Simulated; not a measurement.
The gradient vanishes at this geometry of CH3(NH2) (point group Cs).

```xyz
7

C      0.0000     0.5549     0.1948
H      0.8924     0.8172     0.7954
H      0.0000     1.2242    -0.6767
H     -0.8924     0.8172     0.7954
N      0.0000    -0.8087    -0.2603
H      0.0000    -1.5752     0.3921
H      0.0000    -1.0297    -1.2407
```
Charge 0, spin multiplicity 1.

A frequency calculation with PBE-D3(BJ)/def2-TZVP, restricted as run follows. What does it show?

First-order saddle, 661i cm⁻¹. Vibrational wavenumbers (cm⁻¹): 661i, 114, 896, 1109, 1127, 1244 (the lowest ones). The lowest imaginary mode moves mainly H7, H6. Stepping along it and relaxing lowers the energy by 19.94 kJ/mol: the bonds are kept, in a shape that is tetrahedral (that point against this one: sorted bond angles differing by up to 12°; H–C–N–H torsions 58/63/180° against 0/61/119/180°), and the point group is then Cs (minimum). The finite-difference Hessian keeps the D3 coordination weights fixed.
